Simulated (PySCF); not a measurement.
# C5H5F: core binding energies at several levels of theory, part 2 of 4

PySCF 2.14.0. Atoms count from 0.

**5. Core-electron binding energies: PBE0, X2C**

What the job is given:

```
{"job": {"kind": "xps", "xc": "PBE0"}, "charge": 0, "multiplicity": 1}
C      1.805607    -0.790273     0.361394
C      1.053764    -0.129990    -0.525742
F      1.553819     0.230014    -1.710348
C     -0.312058     0.251719    -0.320405
C     -1.408538     0.824026    -0.731142
C     -1.461920     0.213778     0.635689
H      1.375993    -1.074016     1.321589
H      2.841410    -1.046832     0.135243
H     -1.955331     1.363085    -1.499139
H     -2.004717    -0.732159     0.793776
H     -1.448243     0.862503     1.526435
```

Method: delta-SCF UKS PBE0, pcX-2 on the ionised atom, pcseg-1 elsewhere, spin-free X2C.

Output:

```text
ground state, core basis on atom 0 (C), 140 functions
  cycle   1  E = -293.00794260  |g| = 4.60e-01
  cycle   2  E = -292.98034565  |g| = 6.01e-01
  cycle   3  E = -293.05055856  |g| = 8.26e-02
  cycle   4  E = -293.05205529  |g| = 3.84e-02
  cycle   5  E = -293.05239847  |g| = 1.05e-02
  cycle   6  E = -293.05242058  |g| = 3.17e-03
  cycle   7  E = -293.05242286  |g| = 1.37e-03
  cycle   8  E = -293.05242408  |g| = 2.05e-04
  E(ground) = -293.05220681 Eh
hole in C 1s of atom 0
  cycle   1  E = -281.81951315  |g| = 1.51e+00
  cycle   2  E = -281.10992629  |g| = 1.79e+00
  cycle   3  E = -282.28336892  |g| = 4.64e-01
  cycle   4  E = -282.33617909  |g| = 3.46e-01
  cycle   5  E = -282.39798014  |g| = 7.51e-02
  cycle   6  E = -282.40048565  |g| = 2.43e-02
  cycle   7  E = -282.40078820  |g| = 4.79e-03
  cycle   8  E = -282.40081235  |g| = 3.01e-03
  cycle   9  E = -282.40082548  |g| = 1.61e-03
  cycle  10  E = -282.40083437  |g| = 1.27e-03
  cycle  11  E = -282.40083784  |g| = 4.09e-04
  E(ion) = -282.40061260 Eh   <S^2> = 0.7770   hole on atom = 1.000   binding energy = 289.845 eV
ground state, core basis on atom 1 (C), 140 functions
  cycle   1  E = -293.05797423  |g| = 6.41e-02
  cycle   2  E = -293.05767142  |g| = 4.64e-02
  cycle   3  E = -293.05792761  |g| = 3.16e-02
  cycle   4  E = -293.05816325  |g| = 5.06e-03
  cycle   5  E = -293.05816893  |g| = 5.12e-04
  cycle   6  E = -293.05816980  |g| = 2.75e-04
  E(ground) = -293.05793157 Eh
hole in C 1s of atom 1
  cycle   1  E = -281.73366727  |g| = 1.52e+00
  cycle   2  E = -280.76375963  |g| = 2.05e+00
  cycle   3  E = -282.19304075  |g| = 4.58e-01
  cycle   4  E = -282.23934049  |g| = 3.22e-01
  cycle   5  E = -282.29002264  |g| = 8.71e-02
  cycle   6  E = -282.29360181  |g| = 2.70e-02
  cycle   7  E = -282.29405942  |g| = 9.81e-03
  cycle   8  E = -282.29417229  |g| = 4.90e-03
  cycle   9  E = -282.29430089  |g| = 3.68e-03
  cycle  10  E = -282.29441183  |g| = 2.91e-03
  cycle  11  E = -282.29447905  |g| = 1.45e-03
  cycle  12  E = -282.29449045  |g| = 9.17e-04
  cycle  13  E = -282.29449359  |g| = 4.72e-04
  E(ion) = -282.29425447 Eh   <S^2> = 0.8277   hole on atom = 1.000   binding energy = 292.895 eV
ground state, core basis on atom 2 (F), 140 functions
  cycle   1  E = -293.10234716  |g| = 1.11e-01
  cycle   2  E = -293.10210437  |g| = 5.54e-02
  cycle   3  E = -293.10215912  |g| = 5.16e-02
  cycle   4  E = -293.10255284  |g| = 6.68e-03
  cycle   5  E = -293.10256564  |g| = 7.84e-04
  cycle   6  E = -293.10256487  |g| = 1.83e-04
  E(ground) = -293.10239221 Eh
hole in F 1s of atom 2
  cycle   1  E = -266.75905930  |g| = 2.60e+00
  cycle   2  E = -266.60421834  |g| = 2.15e+00
  cycle   3  E = -267.53510768  |g| = 5.32e-01
  cycle   4  E = -267.58772265  |g| = 4.03e-01
  cycle   5  E = -267.66513125  |g| = 6.07e-02
  cycle   6  E = -267.66651248  |g| = 3.06e-02
  cycle   7  E = -267.66692849  |g| = 8.43e-03
  cycle   8  E = -267.66696841  |g| = 2.18e-03
  cycle   9  E = -267.66697081  |g| = 5.55e-04
  cycle  10  E = -267.66697138  |g| = 2.21e-04
  E(ion) = -267.66687484 Eh   <S^2> = 0.7555   hole on atom = 1.000   binding energy = 692.136 eV
ground state, core basis on atom 3 (C), 140 functions
  cycle   1  E = -293.05484665  |g| = 8.72e-02
  cycle   2  E = -293.05392500  |g| = 9.86e-02
  cycle   3  E = -293.05547012  |g| = 2.13e-02
  cycle   4  E = -293.05551992  |g| = 1.30e-02
  cycle   5  E = -293.05556317  |g| = 6.17e-04
  cycle   6  E = -293.05556380  |g| = 1.50e-04
  E(ground) = -293.05529474 Eh
hole in C 1s of atom 3
  cycle   1  E = -281.80186015  |g| = 1.53e+00
  cycle   2  E = -281.06270624  |g| = 1.89e+00
  cycle   3  E = -282.29066537  |g| = 4.25e-01
  cycle   4  E = -282.34604420  |g| = 2.28e-01
  cycle   5  E = -282.36877189  |g| = 5.09e-02
  cycle   6  E = -282.36995299  |g| = 1.88e-02
  cycle   7  E = -282.37017597  |g| = 8.02e-03
  cycle   8  E = -282.37027108  |g| = 4.49e-03
  cycle   9  E = -282.37037853  |g| = 3.03e-03
  cycle  10  E = -282.37045573  |g| = 2.50e-03
  cycle  11  E = -282.37048077  |g| = 1.14e-03
  cycle  12  E = -282.37049068  |g| = 5.61e-04
  cycle  13  E = -282.37049197  |g| = 3.78e-04
  E(ion) = -282.37022170 Eh   <S^2> = 0.8145   hole on atom = 1.000   binding energy = 290.756 eV
ground state, core basis on atom 4 (C), 140 functions
  cycle   1  E = -293.05351055  |g| = 6.32e-02
  cycle   2  E = -293.05305206  |g| = 5.03e-02
  cycle   3  E = -293.05334374  |g| = 3.68e-02
  cycle   4  E = -293.05368089  |g| = 2.46e-03
  cycle   5  E = -293.05368294  |g| = 4.69e-04
  E(ground) = -293.05356611 Eh
hole in C 1s of atom 4
  cycle   1  E = -281.80296192  |g| = 1.52e+00
  cycle   2  E = -280.78878057  |g| = 1.97e+00
  cycle   3  E = -282.25785520  |g| = 4.83e-01
  cycle   4  E = -282.33605013  |g| = 2.92e-01
  cycle   5  E = -282.38233199  |g| = 1.09e-01
  cycle   6  E = -282.38778323  |g| = 2.00e-02
  cycle   7  E = -282.38802910  |g| = 7.38e-03
  cycle   8  E = -282.38808177  |g| = 4.51e-03
  cycle   9  E = -282.38810896  |g| = 2.23e-03
  cycle  10  E = -282.38813637  |g| = 1.57e-03
  cycle  11  E = -282.38814206  |g| = 6.31e-04
  cycle  12  E = -282.38814417  |g| = 3.09e-04
  E(ion) = -282.38803762 Eh   <S^2> = 0.7926   hole on atom = 1.000   binding energy = 290.224 eV
ground state, core basis on atom 5 (C), 140 functions
  cycle   1  E = -293.05214553  |g| = 5.91e-02
  cycle   2  E = -293.05207501  |g| = 2.32e-02
  cycle   3  E = -293.05200285  |g| = 2.84e-02
  cycle   4  E = -293.05220387  |g| = 4.73e-03
  cycle   5  E = -293.05220958  |g| = 1.85e-04
  E(ground) = -293.05204753 Eh
hole in C 1s of atom 5
  cycle   1  E = -281.80669564  |g| = 1.51e+00
  cycle   2  E = -281.33520324  |g| = 1.69e+00
  cycle   3  E = -282.33342827  |g| = 2.79e-01
  cycle   4  E = -282.36308247  |g| = 8.42e-02
  cycle   5  E = -282.36578699  |g| = 3.71e-02
  cycle   6  E = -282.36641055  |g| = 1.12e-02
  cycle   7  E = -282.36647555  |g| = 2.74e-03
  cycle   8  E = -282.36648127  |g| = 1.99e-03
  cycle   9  E = -282.36648398  |g| = 6.77e-04
  cycle  10  E = -282.36648392  |g| = 4.66e-04
  E(ion) = -282.36629068 Eh   <S^2> = 0.7649   hole on atom = 1.000   binding energy = 290.774 eV
```

Run time: 42 s. Hardware: 1 thread of Arm Neoverse V1, shared host; peak memory 0.53 GiB.

The holes in one table. −ε is the ground-state orbital energy:

```tsv
hole	stands for	environment	ΔSCF (eV)	−ε (eV)	⟨S²⟩
C1s on C0	C0	terminal =CH2 carbon	289.84	278.7	0.777
C1s on C1	C1	fully substituted alkene carbon	292.89	281.2	0.828
F1s on F2	F2	vinylic fluorine	692.14	675.1	0.756
C1s on C3	C3	fully substituted alkene carbon	290.76	279.2	0.814
C1s on C4	C4	alkene CH	290.22	279.2	0.793
C1s on C5	C5	three-membered-ring carbon	290.77	279.0	0.765
```

**6. Core holes by ΔSCF: PBE, X2C**

The job, as its differences from that of step 5:

```diff
@@ -1,2 +1,2 @@
-{"job": {"kind": "xps", "xc": "PBE0"}, "charge": 0, "multiplicity": 1}
+{"job": {"kind": "xps", "xc": "PBE"}, "charge": 0, "multiplicity": 1}
 C      1.805607    -0.790273     0.361394
```

Level: delta-SCF UKS PBE, pcX-2 on the ionised atom, pcseg-1 elsewhere, spin-free X2C.

Output:

```text
ground state, core basis on atom 0 (C), 140 functions
  cycle   1  E = -292.97432831  |g| = 5.46e-01
  cycle   2  E = -292.85803829  |g| = 8.84e-01
  cycle   3  E = -293.02996163  |g| = 2.13e-01
  cycle   4  E = -293.04246042  |g| = 6.75e-02
  cycle   5  E = -293.04327985  |g| = 3.68e-02
  cycle   6  E = -293.04359371  |g| = 1.21e-02
  cycle   7  E = -293.04362872  |g| = 3.45e-03
  cycle   8  E = -293.04363280  |g| = 8.43e-04
  cycle   9  E = -293.04363278  |g| = 2.32e-04
  E(ground) = -293.04336062 Eh
hole in C 1s of atom 0
  cycle   1  E = -281.82680424  |g| = 1.53e+00
  cycle   2  E = -280.28956381  |g| = 2.23e+00
  cycle   3  E = -282.15461179  |g| = 6.63e-01
  cycle   4  E = -282.18819778  |g| = 6.17e-01
  cycle   5  E = -282.39668910  |g| = 1.47e-01
  cycle   6  E = -282.40533039  |g| = 7.83e-02
  cycle   7  E = -282.40806672  |g| = 1.86e-02
  cycle   8  E = -282.40818371  |g| = 6.69e-03
  cycle   9  E = -282.40820621  |g| = 1.97e-03
  cycle  10  E = -282.40820870  |g| = 7.66e-04
  cycle  11  E = -282.40820808  |g| = 4.14e-04
  E(ion) = -282.40792680 Eh   <S^2> = 0.7683   hole on atom = 1.000   binding energy = 289.405 eV
ground state, core basis on atom 1 (C), 140 functions
  cycle   1  E = -293.04840613  |g| = 7.95e-02
  cycle   2  E = -293.04712904  |g| = 8.05e-02
  cycle   3  E = -293.04775596  |g| = 5.95e-02
  cycle   4  E = -293.04860423  |g| = 1.92e-02
  cycle   5  E = -293.04868315  |g| = 2.42e-03
  cycle   6  E = -293.04868366  |g| = 1.14e-03
  cycle   7  E = -293.04868630  |g| = 2.69e-04
  E(ground) = -293.04836944 Eh
hole in C 1s of atom 1
  cycle   1  E = -281.74321399  |g| = 1.53e+00
  cycle   2  E = -277.63376385  |g| = 3.12e+00
  cycle   3  E = -281.37495978  |g| = 1.45e+00
  cycle   4  E = -282.15335181  |g| = 6.03e-01
  cycle   5  E = -282.01350886  |g| = 6.41e-01
  cycle   6  E = -282.26002111  |g| = 2.56e-01
  cycle   7  E = -282.30104182  |g| = 8.48e-02
  cycle   8  E = -282.30343665  |g| = 4.84e-02
  cycle   9  E = -282.30454090  |g| = 1.61e-02
  cycle  10  E = -282.30466976  |g| = 5.61e-03
  cycle  11  E = -282.30469070  |g| = 1.69e-03
  cycle  12  E = -282.30469563  |g| = 9.93e-04
  cycle  13  E = -282.30469864  |g| = 3.87e-04
  E(ion) = -282.30437855 Eh   <S^2> = 0.7756   hole on atom = 1.000   binding energy = 292.359 eV
ground state, core basis on atom 2 (F), 140 functions
  cycle   1  E = -293.09267304  |g| = 1.40e-01
  cycle   2  E = -293.09160079  |g| = 9.57e-02
  cycle   3  E = -293.09131806  |g| = 1.01e-01
  cycle   4  E = -293.09275585  |g| = 2.80e-02
  cycle   5  E = -293.09299149  |g| = 1.46e-03
  cycle   6  E = -293.09299235  |g| = 8.10e-04
  cycle   7  E = -293.09299156  |g| = 2.81e-04
  E(ground) = -293.09275396 Eh
hole in F 1s of atom 2
  cycle   1  E = -266.75519415  |g| = 2.61e+00
  cycle   2  E = -264.84303848  |g| = 2.85e+00
  cycle   3  E = -266.80342062  |g| = 1.22e+00
  cycle   4  E = -267.44535425  |g| = 6.77e-01
  cycle   5  E = -267.59354128  |g| = 3.70e-01
  cycle   6  E = -267.65077998  |g| = 1.66e-01
  cycle   7  E = -267.66216542  |g| = 9.30e-02
  cycle   8  E = -267.66757147  |g| = 8.73e-03
  cycle   9  E = -267.66759528  |g| = 5.19e-03
  cycle  10  E = -267.66760859  |g| = 8.51e-04
  cycle  11  E = -267.66760908  |g| = 2.28e-04
  E(ion) = -267.66748284 Eh   <S^2> = 0.7545   hole on atom = 1.000   binding energy = 691.857 eV
ground state, core basis on atom 3 (C), 140 functions
  cycle   1  E = -293.04545287  |g| = 9.28e-02
  cycle   2  E = -293.04312228  |g| = 1.26e-01
  cycle   3  E = -293.04548293  |g| = 4.97e-02
  cycle   4  E = -293.04562375  |g| = 3.93e-02
  cycle   5  E = -293.04606979  |g| = 2.80e-03
  cycle   6  E = -293.04607073  |g| = 9.44e-04
  cycle   7  E = -293.04607106  |g| = 2.94e-04
  E(ground) = -293.04572064 Eh
hole in C 1s of atom 3
  cycle   1  E = -281.80759279  |g| = 1.54e+00
  cycle   2  E = -280.23912404  |g| = 2.37e+00
  cycle   3  E = -282.22567219  |g| = 5.62e-01
  cycle   4  E = -282.20005269  |g| = 5.30e-01
  cycle   5  E = -282.32806386  |g| = 2.84e-01
  cycle   6  E = -282.37535271  |g| = 6.42e-02
  cycle   7  E = -282.37685632  |g| = 2.59e-02
  cycle   8  E = -282.37708916  |g| = 1.09e-02
  cycle   9  E = -282.37714428  |g| = 3.66e-03
  cycle  10  E = -282.37715535  |g| = 1.23e-03
  cycle  11  E = -282.37715998  |g| = 6.49e-04
  cycle  12  E = -282.37716169  |g| = 4.84e-04
  E(ion) = -282.37680715 Eh   <S^2> = 0.7765   hole on atom = 1.000   binding energy = 290.316 eV
ground state, core basis on atom 4 (C), 140 functions
  cycle   1  E = -293.04424134  |g| = 7.82e-02
  cycle   2  E = -293.04227062  |g| = 9.08e-02
  cycle   3  E = -293.04294864  |g| = 7.47e-02
  cycle   4  E = -293.04442624  |g| = 1.47e-02
  cycle   5  E = -293.04448711  |g| = 1.44e-03
  cycle   6  E = -293.04448825  |g| = 5.89e-04
  cycle   7  E = -293.04448843  |g| = 1.51e-04
  E(ground) = -293.04434887 Eh
hole in C 1s of atom 4
  cycle   1  E = -281.80933430  |g| = 1.53e+00
  cycle   2  E = -279.88256728  |g| = 2.40e+00
  cycle   3  E = -282.14556589  |g| = 6.56e-01
  cycle   4  E = -282.18244769  |g| = 5.61e-01
  cycle   5  E = -282.36344644  |g| = 2.33e-01
  cycle   6  E = -282.39101447  |g| = 7.46e-02
  cycle   7  E = -282.39363071  |g| = 2.27e-02
  cycle   8  E = -282.39384145  |g| = 8.64e-03
  cycle   9  E = -282.39388021  |g| = 2.19e-03
  cycle  10  E = -282.39388186  |g| = 1.36e-03
  cycle  11  E = -282.39388320  |g| = 4.00e-04
  E(ion) = -282.39375405 Eh   <S^2> = 0.7762   hole on atom = 1.000   binding energy = 289.817 eV
ground state, core basis on atom 5 (C), 140 functions
  cycle   1  E = -293.04301885  |g| = 7.33e-02
  cycle   2  E = -293.04280448  |g| = 3.39e-02
  cycle   3  E = -293.04224755  |g| = 5.62e-02
  cycle   4  E = -293.04301772  |g| = 1.61e-02
  cycle   5  E = -293.04309215  |g| = 1.22e-03
  cycle   6  E = -293.04309025  |g| = 6.63e-04
  cycle   7  E = -293.04309213  |g| = 1.22e-04
  E(ground) = -293.04289365 Eh
hole in C 1s of atom 5
  cycle   1  E = -281.81205684  |g| = 1.52e+00
  cycle   2  E = -280.54418710  |g| = 2.19e+00
  cycle   3  E = -282.27466393  |g| = 4.41e-01
  cycle   4  E = -282.24569034  |g| = 4.46e-01
  cycle   5  E = -282.35494621  |g| = 1.76e-01
  cycle   6  E = -282.37087183  |g| = 7.30e-02
  cycle   7  E = -282.37292452  |g| = 1.86e-02
  cycle   8  E = -282.37306893  |g| = 5.71e-03
  cycle   9  E = -282.37308252  |g| = 2.73e-03
  cycle  10  E = -282.37308674  |g| = 5.45e-04
  cycle  11  E = -282.37308710  |g| = 3.36e-04
  E(ion) = -282.37285198 Eh   <S^2> = 0.7618   hole on atom = 1.000   binding energy = 290.347 eV
```

It took 23 s on 1 thread of Arm Neoverse V1, shared host; peak memory 0.53 GiB.

Binding energies by hole, beside the orbital energy of the ground state; the difference holds orbital relaxation and, for a density functional, its self-interaction error:

```tsv
hole	stands for	environment	ΔSCF (eV)	−ε (eV)	⟨S²⟩
C1s on C0	C0	terminal =CH2 carbon	289.40	269.3	0.768
C1s on C1	C1	fully substituted alkene carbon	292.36	271.8	0.776
F1s on F2	F2	vinylic fluorine	691.86	661.0	0.754
C1s on C3	C3	fully substituted alkene carbon	290.32	269.9	0.776
C1s on C4	C4	alkene CH	289.82	269.8	0.776
C1s on C5	C5	three-membered-ring carbon	290.35	269.7	0.762
```

**7. Core holes by ΔSCF: HF, X2C**

The job, as its differences from that of step 6:

```diff
@@ -1,2 +1,2 @@
-{"job": {"kind": "xps", "xc": "PBE"}, "charge": 0, "multiplicity": 1}
+{"job": {"kind": "xps", "xc": "HF"}, "charge": 0, "multiplicity": 1}
 C      1.805607    -0.790273     0.361394
```

Method: delta-SCF UKS HF, pcX-2 on the ionised atom, pcseg-1 elsewhere, spin-free X2C.

Output:

```text
ground state, core basis on atom 0 (C), 140 functions
  cycle   1  E = -291.56242146  |g| = 5.76e-01
  cycle   2  E = -291.64136612  |g| = 2.94e-01
  cycle   3  E = -291.65851250  |g| = 7.91e-02
  cycle   4  E = -291.66034826  |g| = 2.07e-02
  cycle   5  E = -291.66047427  |g| = 5.41e-03
  cycle   6  E = -291.66048531  |g| = 1.81e-03
  cycle   7  E = -291.66048727  |g| = 6.80e-04
  cycle   8  E = -291.66048758  |g| = 2.29e-04
  E(ground) = -291.66048758 Eh
hole in C 1s of atom 0
  cycle   1  E = -280.40957533  |g| = 1.49e+00
  cycle   2  E = -280.72778510  |g| = 8.76e-01
  cycle   3  E = -280.98596125  |g| = 1.22e-01
  cycle   4  E = -280.99427670  |g| = 4.07e-02
  cycle   5  E = -280.99566730  |g| = 2.26e-02
  cycle   6  E = -280.99676462  |g| = 1.35e-02
  cycle   7  E = -280.99721914  |g| = 8.95e-03
  cycle   8  E = -280.99755257  |g| = 7.02e-03
  cycle   9  E = -280.99789548  |g| = 5.66e-03
  cycle  10  E = -280.99810389  |g| = 5.09e-03
  cycle  11  E = -280.99831474  |g| = 4.85e-03
  cycle  12  E = -280.99859611  |g| = 4.48e-03
  cycle  13  E = -280.99905342  |g| = 3.45e-03
  cycle  14  E = -280.99930304  |g| = 1.36e-03
  cycle  15  E = -280.99929729  |g| = 8.54e-04
  cycle  16  E = -280.99930371  |g| = 8.84e-04
  cycle  17  E = -280.99930805  |g| = 1.75e-04
  E(ion) = -280.99930805 Eh   <S^2> = 1.0230   hole on atom = 1.000   binding energy = 290.105 eV
ground state, core basis on atom 1 (C), 140 functions
  cycle   1  E = -291.66749113  |g| = 3.58e-02
  cycle   2  E = -291.66768586  |g| = 1.06e-02
  cycle   3  E = -291.66770854  |g| = 5.74e-03
  cycle   4  E = -291.66771653  |g| = 9.21e-04
  cycle   5  E = -291.66771698  |g| = 3.80e-04
  E(ground) = -291.66771698 Eh
hole in C 1s of atom 1
  cycle   1  E = -280.31880463  |g| = 1.50e+00
  cycle   2  E = -280.56820296  |g| = 9.66e-01
  cycle   3  E = -280.86925201  |g| = 1.76e-01
  cycle   4  E = -280.88290885  |g| = 5.38e-02
  cycle   5  E = -280.88499408  |g| = 2.73e-02
  cycle   6  E = -280.88661896  |g| = 2.20e-02
  cycle   7  E = -280.88845962  |g| = 1.99e-02
  cycle   8  E = -280.89065964  |g| = 1.91e-02
  cycle   9  E = -280.89320304  |g| = 1.80e-02
  cycle  10  E = -280.89603518  |g| = 1.61e-02
  cycle  11  E = -280.89836700  |g| = 1.39e-02
  cycle  12  E = -280.90048153  |g| = 7.72e-03
  cycle  13  E = -280.90051512  |g| = 4.78e-03
  cycle  14  E = -280.90065382  |g| = 2.05e-03
  cycle  15  E = -280.90066329  |g| = 1.16e-03
  cycle  16  E = -280.90066611  |g| = 4.93e-04
  E(ion) = -280.90066611 Eh   <S^2> = 1.4307   hole on atom = 1.000   binding energy = 292.986 eV
ground state, core basis on atom 2 (F), 140 functions
  cycle   1  E = -291.71457660  |g| = 4.06e-02
  cycle   2  E = -291.71469872  |g| = 1.02e-02
  cycle   3  E = -291.71471373  |g| = 5.72e-03
  cycle   4  E = -291.71471912  |g| = 8.29e-04
  cycle   5  E = -291.71471949  |g| = 3.52e-04
  E(ground) = -291.71471949 Eh
hole in F 1s of atom 2
  cycle   1  E = -265.37907072  |g| = 2.56e+00
  cycle   2  E = -266.04335198  |g| = 1.17e+00
  cycle   3  E = -266.27470599  |g| = 9.01e-02
  cycle   4  E = -266.27715091  |g| = 2.65e-02
  cycle   5  E = -266.27749146  |g| = 1.15e-02
  cycle   6  E = -266.27760588  |g| = 4.26e-03
  cycle   7  E = -266.27762224  |g| = 1.74e-03
  cycle   8  E = -266.27762733  |g| = 1.23e-03
  cycle   9  E = -266.27763193  |g| = 1.19e-03
  cycle  10  E = -266.27763402  |g| = 1.21e-03
  cycle  11  E = -266.27761840  |g| = 9.98e-04
  cycle  12  E = -266.27760306  |g| = 6.97e-04
  cycle  13  E = -266.27760026  |g| = 5.42e-04
  cycle  14  E = -266.27760069  |g| = 4.29e-04
  E(ion) = -266.27760069 Eh   <S^2> = 0.7619   hole on atom = 1.000   binding energy = 692.179 eV
ground state, core basis on atom 3 (C), 140 functions
  cycle   1  E = -291.66473648  |g| = 6.08e-02
  cycle   2  E = -291.66513850  |g| = 3.47e-02
  cycle   3  E = -291.66532703  |g| = 4.12e-03
  cycle   4  E = -291.66533175  |g| = 1.17e-03
  cycle   5  E = -291.66533218  |g| = 3.95e-04
  E(ground) = -291.66533218 Eh
hole in C 1s of atom 3
  cycle   1  E = -280.39912035  |g| = 1.51e+00
  cycle   2  E = -280.65276286  |g| = 9.59e-01
  cycle   3  E = -280.95707965  |g| = 1.65e-01
  cycle   4  E = -280.96917978  |g| = 5.06e-02
  cycle   5  E = -280.97092176  |g| = 2.43e-02
  cycle   6  E = -280.97241118  |g| = 1.96e-02
  cycle   7  E = -280.97410197  |g| = 1.76e-02
  cycle   8  E = -280.97567078  |g| = 1.69e-02
  cycle   9  E = -280.97706991  |g| = 1.65e-02
  cycle  10  E = -280.97833571  |g| = 1.63e-02
  cycle  11  E = -280.98002168  |g| = 1.59e-02
  cycle  12  E = -280.98462621  |g| = 8.79e-03
  cycle  13  E = -280.98504673  |g| = 5.09e-03
  cycle  14  E = -280.98488099  |g| = 5.21e-03
  cycle  15  E = -280.98509951  |g| = 2.43e-03
  cycle  16  E = -280.98512520  |g| = 1.20e-03
  cycle  17  E = -280.98512650  |g| = 8.04e-04
  cycle  18  E = -280.98513099  |g| = 1.29e-04
  E(ion) = -280.98513099 Eh   <S^2> = 1.4063   hole on atom = 1.000   binding energy = 290.623 eV
ground state, core basis on atom 4 (C), 140 functions
  cycle   1  E = -291.66289985  |g| = 3.00e-02
  cycle   2  E = -291.66300282  |g| = 1.11e-02
  cycle   3  E = -291.66302715  |g| = 5.02e-03
  cycle   4  E = -291.66303314  |g| = 4.20e-04
  E(ground) = -291.66303314 Eh
hole in C 1s of atom 4
  cycle   1  E = -280.39746993  |g| = 1.50e+00
  cycle   2  E = -280.64739046  |g| = 9.82e-01
  cycle   3  E = -280.97638472  |g| = 1.45e-01
  cycle   4  E = -280.98782557  |g| = 4.32e-02
  cycle   5  E = -280.98955398  |g| = 2.48e-02
  cycle   6  E = -280.99085412  |g| = 1.70e-02
  cycle   7  E = -280.99184449  |g| = 1.25e-02
  cycle   8  E = -280.99263006  |g| = 1.02e-02
  cycle   9  E = -280.99348378  |g| = 8.48e-03
  cycle  10  E = -280.99410981  |g| = 7.89e-03
  cycle  11  E = -280.99459562  |g| = 7.44e-03
  cycle  12  E = -280.99550098  |g| = 6.11e-03
  cycle  13  E = -280.99621989  |g| = 2.66e-03
  cycle  14  E = -280.99615079  |g| = 2.49e-03
  cycle  15  E = -280.99622847  |g| = 8.08e-04
  cycle  16  E = -280.99623033  |g| = 3.07e-04
  E(ion) = -280.99623033 Eh   <S^2> = 1.1797   hole on atom = 1.000   binding energy = 290.258 eV
ground state, core basis on atom 5 (C), 140 functions
  cycle   1  E = -291.66125631  |g| = 2.71e-02
  cycle   2  E = -291.66134167  |g| = 5.93e-03
  cycle   3  E = -291.66134932  |g| = 3.31e-03
  cycle   4  E = -291.66135199  |g| = 4.94e-04
  E(ground) = -291.66135199 Eh
hole in C 1s of atom 5
  cycle   1  E = -280.40065224  |g| = 1.49e+00
  cycle   2  E = -280.73345813  |g| = 8.21e-01
  cycle   3  E = -280.95465386  |g| = 1.18e-01
  cycle   4  E = -280.96090681  |g| = 2.82e-02
  cycle   5  E = -280.96167475  |g| = 1.82e-02
  cycle   6  E = -280.96220739  |g| = 1.04e-02
  cycle   7  E = -280.96249483  |g| = 4.50e-03
  cycle   8  E = -280.96254280  |g| = 1.98e-03
  cycle   9  E = -280.96255164  |g| = 9.42e-04
  cycle  10  E = -280.96255339  |g| = 5.54e-04
  cycle  11  E = -280.96255459  |g| = 5.11e-04
  cycle  12  E = -280.96255525  |g| = 5.21e-04
  cycle  13  E = -280.96255436  |g| = 5.00e-04
  E(ion) = -280.96255436 Eh   <S^2> = 0.7953   hole on atom = 1.000   binding energy = 291.129 eV
```

It took 29 s on 1 thread of Arm Neoverse V1, shared host; peak memory 0.53 GiB.

The holes in one table. −ε is the ground-state orbital energy:

```tsv
hole	stands for	environment	ΔSCF (eV)	−ε (eV)	⟨S²⟩
C1s on C0	C0	terminal =CH2 carbon	290.11 (doubtful)	306.2	1.023
C1s on C1	C1	fully substituted alkene carbon	292.99 (doubtful)	308.8	1.431
F1s on F2	F2	vinylic fluorine	692.18	716.6	0.762
C1s on C3	C3	fully substituted alkene carbon	290.62 (doubtful)	306.6	1.406
C1s on C4	C4	alkene CH	290.26 (doubtful)	306.6	1.180
C1s on C5	C5	three-membered-ring carbon	291.13	306.4	0.795
```

Doubtful: the ion did not converge, its hole moved, or its ⟨S²⟩ is well above 0.75.

(Continued in part 3 of 4.)
